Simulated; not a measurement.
Two isomers of C3H5ClO: A = `C/C(Cl)=C\O`, B = `ClC1CCO1`.

Computed with an electronic-structure code on PBE0-D4/def2-TZVP structures; ΔE is electronic, products minus reactants. CBS: MP2 limit from def2 TZ/QZ plus the TZ coupled-cluster correction, frozen cores. DFT in def2-TZVPP. One conformer a species, not always the lowest.

Question: Which is lower in electronic energy at CCSD(T)/CBS, and by how much? (Best estimate.)

Answer: the program gave: A, by 10.2 kcal/mol.

Question: Give E(B) − E(A) in kcal/mol with LDA (SPW92), BLYP-D4, HF/def2-TZVPP, CCSD/def2-TZVPP, PBE0-D4, CCSD(T)/def2-SVP, B2PLYP. (Estimate.)

Answer: the program gave: LDA (SPW92) 8.9, BLYP-D4 13.0, HF/def2-TZVPP 9.3, CCSD/def2-TZVPP 8.7, PBE0-D4 8.5, CCSD(T)/def2-SVP 9.8, B2PLYP 11.0. None reverses the order clearly.

Question: Does the order hold for the free energy at 298.15 K (harmonic terms from PBE0-D4)? (Estimate.)

Answer: the program gave: Yes: G(B) − G(A) = +12.2 kcal/mol, for one conformer each.

Largest T1 diagnostic: 0.011.

From BLYP to BHLYP (50 % exact exchange), in def2-TZVPP and without D4, E(B) − E(A) moves by −3.0 kcal/mol. Leaving LDA and LC-ωPBE aside and taking each functional with its dispersion term where it has one, the values, not all of them listed here, spread over 6.7 kcal/mol, from ωB97X-V to BLYP-D4. LDA lies −1.1 kcal/mol from PBE without D4.

Wall times of runs on species here (10 atoms): BLYP-D4/def2-TZVPP single point (2 runs), 1.2 to 1.8 s each; PBE0-D4/def2-TZVPP single point (2 runs), 1.6 to 2.3 s each; PBE0-D4/def2-TZVP relaxation (2 runs), 18 s each; PBE0-D4/def2-TZVP vibrational analysis (2 runs), 79 s to 2 min each. They ran on 4 threads of Intel Xeon 6975P-C or Intel Xeon Platinum 8259CL. The hosts were shared, so the times are rough. The program was a development build.
